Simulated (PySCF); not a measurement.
**Calibrating a computed proton affinity (−ΔH)**

Energies: ωB97X-D3(BJ)/def2-TZVP (PySCF, density fitting, integration grid level 2) on PBE0-D3(BJ)/def2-SVP structures. ωB97X-D3(BJ) is ωB97X-V with D3(BJ) in place of VV10. Thermal corrections: PBE0-D3(BJ)/def2-SVP frequencies, unscaled, ideal gas at 298.15 K and 1 bar, quasi-RRHO entropy.

| molecule | computed / kJ/mol | measured / kJ/mol |
| --- | --- | --- |
| 1,3-butadiyne, `C#CC#C` (C4H2) | 750 | 737 |
| `C#CC` (C3H4) | 763 | 748 |
| 2-pentyne, `CC#CCC` (C5H8) | 791 | 810 |
| `C=CCCCC` (C6H12) | 799 | 805 |
| `C=C/C=C/C` (C5H8) | 865 | ? |
| `C=C(C)C1CC1` (C6H10) | 897 | 872 |

Task: Fit a straight line to the complete rows and predict the measured value of trans-1,3-pentadiene, `C=C/C=C/C` (C5H8).

Result: measured = 78.1 + 0.8954·computed (5 points, rms 15 kJ/mol, correlation 0.952). At 865 this gives 853 kJ/mol; the measured value is 834 kJ/mol, so the fit is off by 19. One far point carries much of this line.

Measured values: NIST Chemistry WebBook, evaluated or the median of agreeing entries.

trans-1,3-pentadiene, isopropenylcyclopropane: the gap is larger than usual, and may come from another state, site, conformer or species, from the functional or basis, or from an outlying measurement.

(trans-1,3-pentadiene) Structures, frequencies and single points took 14 min of wall time on 1 thread of Arm Neoverse V2 (shared host), launched as `OMP_NUM_THREADS=1 python redox_run.py task.json out`.
